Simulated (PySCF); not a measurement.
Molecule: Chloroacetonitrile (SMILES N#CCCl).

Geometry:
| atom | x (Å) | y (Å) | z (Å) |
| --- | --- | --- | --- |
| N1 | 2.153 | 0.333 | -0.004 |
| C2 | 1.020 | 0.099 | -0.006 |
| C3 | -0.402 | -0.206 | -0.009 |
| Cl4 | -1.398 | 1.268 | -0.063 |
| H5 | -0.663 | -0.768 | 0.899 |
| H6 | -0.647 | -0.822 | -0.886 |

Spin–spin couplings on one PBE0-D3(BJ)/def2-SVP geometry, PySCF, gas phase, non-relativistic, equivalent pairs averaged; isotopes ¹³C, ¹H, ¹⁵N; basis pcJ-1.

**Question.** How do the couplings (Hz) change with the functional? Times are CPU seconds on shared hosts with different chips, so compare them loosely.

**Answer.** 
```
functional  functions  ¹J(C3,H5)  ¹J(C2,C3)  ¹J(N1,C2)  ²J(H5,H6)  ²J(N1,C3)  ²J(C2,H5)  core-s
       LDA        132      125.0       53.0       -7.7      -11.4        4.5       -4.0     5.1
       PBE        132      150.2       63.7       -9.9      -15.5        4.8       -6.0     7.8
       KT2        132      161.9       49.2       -2.9      -21.3        5.8       -7.2     8.5
     B3LYP        132      164.5       76.1      -18.5      -17.8        3.9       -8.0     5.8
      PBE0        132      156.1       73.2      -17.3      -18.1        3.8       -9.1       8
     B97-2        132      148.4       71.8      -16.6      -15.9        4.0       -8.4       8
 BHandHLYP        132      178.0       91.0      -30.8      -22.1        3.4      -13.1     8.9
 CAM-B3LYP        132      161.9       77.5      -20.8      -18.4        3.0       -8.8      11
``` Left out for a near triplet instability: HF/pcJ-1.

Hardware used for the timed runs behind this: one thread of Arm Neoverse V1 or Intel Xeon 6975P-C. The machines were shared with other jobs.
